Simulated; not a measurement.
`OC(O)Cl` + `N#CO` → `N#COC(O)O` + HCl  (substitution at a C–Cl bond)

Isolated molecules relaxed with PBE0-D4/def2-TZVP; ΔE leaves out vibrations. CCSD(T)/CBS adds triple-zeta CCSD(T) − MP2 to the extrapolated MP2 energy (def2 sets, frozen cores). This one scheme is used for every species. DFT in def2-TZVPP. B3LYP here is the variant with VWN-RPA as its local correlation; programs differ in this. HSE06 is defined as in plane-wave codes. Each species was taken in one conformer, which may not be the lowest.

| level | ΔE (kJ/mol) | difference from CCSD(T)/CBS |
| --- | --- | --- |
| LDA (SPW92) | -27.0 | -5.6 |
| PBE-D4 | -20.4 | 1.0 |
| BLYP-D4 | -22.3 | -0.9 |
| r2SCAN-D4 | -27.3 | -5.9 |
| B97M-V | -28.3 | -6.9 |
| PBE0-D4 | -21.7 | -0.3 |
| B3LYP-D4 | -23.6 | -2.2 |
| r2SCANh-D4 | -26.9 | -5.5 |
| r2SCAN0-D4 | -26.3 | -4.9 |
| HSE06-D4 | -21.4 | 0.0 |
| BHLYP-D4 | -25.8 | -4.4 |
| CAM-B3LYP-D4 | -26.7 | -5.3 |
| ωB97X-V | -24.6 | -3.2 |
| ωB97M-V | -23.3 | -1.9 |
| B2PLYP | -23.5 | -2.1 |
| PBE-QIDH | -23.4 | -2.0 |
| PBE | -18.9 | 2.5 |
| revPBE | -16.1 | 5.3 |
| BLYP | -19.8 | 1.6 |
| r2SCAN | -26.6 | -5.2 |
| PBE0 | -20.3 | 1.1 |
| B3LYP | -21.7 | -0.3 |
| r2SCAN0 | -25.6 | -4.2 |
| HSE06 | -20.2 | 1.2 |
| CAM-B3LYP | -25.4 | -4.0 |
| RPA@PBE/def2-TZVPP | -26.9 | -5.5 |
| MP2/def2-SVP | -33.5 | -12.1 |
| CCSD/def2-SVP | -33.7 | -12.3 |
| CCSD(T)/def2-SVP | -35.6 | -14.2 |
| HF/def2-TZVPP | -28.3 | -6.9 |
| MP2/def2-TZVPP | -23.9 | -2.5 |
| SCS-MP2/def2-TZVPP | -23.3 | -1.9 |
| CCSD/def2-TZVPP | -25.8 | -4.4 |
| CCSD(T)/def2-TZVPP | -26.7 | -5.3 |
| HF/def2-QZVPP | -28.2 | -6.8 |
| MP2/def2-QZVPP | -20.8 | 0.6 |
| SCS-MP2/def2-QZVPP | -20.3 | 1.1 |
| HF/CBS(def2) | -28.2 | -6.8 |
| MP2/CBS(def2) | -18.6 | 2.8 |
| CCSD/CBS(def2) | -20.5 | 0.9 |
| CCSD(T)/CBS | -21.4 | 0 |

Largest T1 diagnostic among the species: 0.014.

At CCSD(T), def2-SVP lies −14.2 kJ/mol from the extrapolated value and def2-TZVPP −5.3 kJ/mol. Leaving LDA and LC-ωPBE aside and taking each functional with its dispersion term where it has one, the values, not all of them listed here, spread over 8.3 kJ/mol, from B97M-V to revPBE-D4. LDA lies −8.1 kJ/mol from PBE without D4. From BLYP to BHLYP (50 % exact exchange), in def2-TZVPP and without D4, ΔE moves by −5.0 kJ/mol.

CCSD(T)/CBS has its own doubt, a few kJ/mol and more with outer-core shells, so smaller differences from it don't rank the levels.

Wall-clock times of runs on species here (2 to 9 atoms): BLYP-D4/def2-TZVPP single point (4 runs), 0.2 to 1.6 s each on 2 to 4 threads; PBE-D4/def2-TZVPP single point (4 runs), 0.25 to 2 s each on 2 to 4 threads; r2SCANh-D4/def2-TZVPP single point (4 runs), 0.6 to 4 s each on 2 to 4 threads; r2SCAN-D4/def2-TZVPP single point (4 runs), 0.6 to 6.5 s each on 2 to 4 threads; CCSD(T)/def2-QZVPP single point (2 runs), 0.95 to 18 s each on 2 threads, plus one NVIDIA H100 GPU for one of the runs; PBE0-D4/def2-TZVP vibrational analysis (4 runs), 1.5 to 86 s each on 2 to 4 threads. They ran on AMD EPYC 7R13 or Arm Neoverse V2 (where recorded). Some hosts and some GPUs were shared, and the program was a development build.
